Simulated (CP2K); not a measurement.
# CH5BN (SMILES B[N]C): GFN2-xTB

Aim: the vertical ionisation energy of CH5BN at GFN2-xTB, from 2 runs. 

The results are computed with CP2K 2026.2.

2 further runs of the same task are left out: 2 set aside as unsound or not needed.

**1. Starting point**

The species is CH5BN (8 atoms), meant as a doublet with charge 0. SMILES: `B[N]C`. The shape is that of a PBE0-D4/def2-TZVP optimisation.

Bond lengths: B1–N2 1.332 Å, N2–C3 1.390 Å, B1–H4 1.210 Å, B1–H5 1.203 Å, C3–H6 1.096 Å, C3–H7 1.096 Å, C3–H8 1.102 Å. Angles: B1–N2–C3 164.6°, N2–B1–H4 118.7°, N2–B1–H5 121.1°, N2–C3–H6 112.2°, N2–C3–H7 112.2°, N2–C3–H8 109.0°, H4–B1–H5 120.3°, H6–C3–H7 109.2°, H6–C3–H8 107.0°, H7–C3–H8 107.0°.

**2. A single-point energy at GFN2-xTB**

File job.inp:

```
&GLOBAL
  PROJECT job
  RUN_TYPE ENERGY
  PRINT_LEVEL MEDIUM
&END GLOBAL

&FORCE_EVAL
  METHOD QS
  &DFT
    CHARGE 0
    MULTIPLICITY 2
    UNRESTRICTED_KOHN_SHAM T
    &QS
      METHOD XTB
      EPS_DEFAULT 1.0E-10
      &XTB
        GFN_TYPE TBLITE
        &TBLITE
          METHOD GFN2
        &END TBLITE
        CHECK_ATOMIC_CHARGES F
      &END XTB
    &END QS
    &POISSON
      PERIODIC NONE
      POISSON_SOLVER ANALYTIC
    &END POISSON
    &SCF
      SCF_GUESS ATOMIC
      EPS_SCF 1.0E-07
      MAX_SCF 150
      ADDED_MOS 8
      &DIAGONALIZATION
        ALGORITHM STANDARD
      &END DIAGONALIZATION
      &MIXING
        METHOD DIRECT_P_MIXING
        ALPHA 0.4
      &END MIXING
      &SMEAR ON
        METHOD FERMI_DIRAC
        ELECTRONIC_TEMPERATURE [K] 300
        FIXED_MAGNETIC_MOMENT 1.0
      &END SMEAR
    &END SCF
    &PRINT
      &MOMENTS
        PERIODIC F
        REFERENCE COM
        MAX_MOMENT 1
      &END MOMENTS
      &MO ON
        ENERGIES T
        OCCUPATION_NUMBERS T
        NDIGITS 6
        &EACH
          QS_SCF 0
        &END EACH
        ADD_LAST NUMERIC
      &END MO
      &HIRSHFELD OFF
      &END HIRSHFELD
    &END PRINT
  &END DFT
  &SUBSYS
    ! vacuum box
    &CELL
      ABC [angstrom] 18.4 20 19.7
      PERIODIC NONE
    &END CELL
    &COORD
      B     -0.373900     1.096100    -0.965000
      N      0.058500     0.275600    -0.008700
      C      0.339600    -0.835900     0.776800
      H     -1.007800     0.632300    -1.885400
      H     -0.143000     2.276400    -0.921600
      H     -0.096400    -0.755000     1.778600
      H      1.416200    -1.018200     0.865300
      H     -0.101000    -1.728600     0.304400
    &END COORD
    &TOPOLOGY
      &CENTER_COORDINATES
      &END CENTER_COORDINATES
    &END TOPOLOGY
  &END SUBSYS
&END FORCE_EVAL
```

Command:

```
OMP_NUM_THREADS=1 cp2k.psmp -i job.inp > job.out 2>&1
```

The program printed:

```text
CP2K| version string:                                       CP2K version 2026.2
[...]
 GLOBAL| Method name                                                        CP2K
[...]
 GLOBAL| Run type                                                         ENERGY
[...]
                             - Atoms:                                          8
[...]
                             - Spherical basis functions:                     17
[...]
 Number of electrons:                                                          9
[...]
  *** SCF run converged in    17 steps ***
[...]
  Fermi energy:                                                -0.26811559851526
[...]
 TB_DIPOLE| Moment [Debye]          0.14021001      -0.97001492       0.51148663
 TB_DIPOLE| Derivative [a.u.]       0.00000000       0.00000000       0.00000000
[...]
 ENERGY| Total FORCE_EVAL ( QS ) energy [hartree]             -8.803768522483191
[...]
```

Wall time 0.3 s (1 thread of Arm Neoverse V1, shared host).

**3. The singlet cation, same level**

File qs.inp:

```
&GLOBAL
    PROJECT qs
    RUN_TYPE ENERGY
    PRINT_LEVEL MEDIUM
&END

&FORCE_EVAL
    METHOD QS
    &DFT
        CHARGE 1
        MULTIPLICITY 1
        &QS
            METHOD XTB
            EPS_DEFAULT 1.0E-10
            &XTB
                GFN_TYPE TBLITE
                &TBLITE
                    METHOD GFN2
                &END
                CHECK_ATOMIC_CHARGES F
            &END
        &END
        &POISSON
            PERIODIC NONE
            POISSON_SOLVER ANALYTIC
        &END
        &SCF
            SCF_GUESS ATOMIC
            EPS_SCF 1.0E-07
            MAX_SCF 150
            ADDED_MOS 8
            &DIAGONALIZATION
                ALGORITHM STANDARD
            &END
            &MIXING
                METHOD DIRECT_P_MIXING
                ALPHA 0.4
            &END
            &SMEAR ON
                METHOD FERMI_DIRAC
                ELECTRONIC_TEMPERATURE [K] 300
            &END
        &END
        &PRINT
            &MOMENTS
                PERIODIC F
                REFERENCE COM
                MAX_MOMENT 1
            &END
            &MO ON
                ENERGIES T
                OCCUPATION_NUMBERS T
                NDIGITS 6
                &EACH
                    QS_SCF 0
                &END
                ADD_LAST NUMERIC
            &END
            &HIRSHFELD OFF
            &END
        &END
    &END
    &SUBSYS
        &CELL
            ABC [angstrom] 18.4 20 19.7
            PERIODIC NONE
        &END
        &COORD
            B     -0.373900     1.096100    -0.965000
            N      0.058500     0.275600    -0.008700
            C      0.339600    -0.835900     0.776800
            H     -1.007800     0.632300    -1.885400
            H     -0.143000     2.276400    -0.921600
            H     -0.096400    -0.755000     1.778600
            H      1.416200    -1.018200     0.865300
            H     -0.101000    -1.728600     0.304400
        &END
        &TOPOLOGY
            &CENTER_COORDINATES
            &END
        &END
    &END
&END
```

Command:

```
OMP_NUM_THREADS=1 cp2k.psmp -i qs.inp > qs.out 2>&1
```

The program printed:

```text
CP2K| version string:                                       CP2K version 2026.2
[...]
 GLOBAL| Method name                                                        CP2K
[...]
 GLOBAL| Run type                                                         ENERGY
[...]
                             - Atoms:                                          8
[...]
                             - Spherical basis functions:                     17
[...]
 Number of electrons:                                                         16
[...]
  *** SCF run converged in    17 steps ***
[...]
  Fermi energy:                                                -0.60839756766350
[...]
 TB_DIPOLE| Moment [Debye]         -0.77065354       0.09644245      -1.30947214
 TB_DIPOLE| Derivative [a.u.]       0.00000000       0.00000000       0.00000000
[...]
 ENERGY| Total FORCE_EVAL ( QS ) energy [hartree]             -8.336222816976552
[...]
```

It took 0.28 s on 1 thread of Arm Neoverse V1, shared host.

**4. Summary of results**

At GFN2-xTB:

| quantity | value |
| --- | --- |
| doublet CH5BN: total energy | -8.80377 Eh |
| doublet CH5BN: dipole moment (from atomic charges alone) | 1.11 D |
| doublet CH5BN: HOMO energy (highest over α and β) | -9.50 eV |
| doublet CH5BN: LUMO energy (lowest over α and β) | -8.69 eV |
| doublet CH5BN: dispersion energy | -6.44 kJ/mol |
| singlet cation: total energy | -8.33622 Eh |
| singlet cation: HOMO energy | -17.16 eV |
| singlet cation: LUMO energy | -15.95 eV |
| singlet cation: HOMO–LUMO gap | 1.21 eV |
| singlet cation: dispersion energy | -4.38 kJ/mol |
| vertical ionisation energy (to the singlet cation) | 12.723 eV |

**Reading.** Removing an electron at fixed nuclei costs 12.72 eV (1228 kJ/mol). Only the singlet of the ionised species was computed; a triplet could lie lower. No empirical shift is applied, and without it xTB methods put this difference several eV too high. The dipole (doublet CH5BN) comes from point charges on the atoms alone, without atomic dipoles, so it is partial.
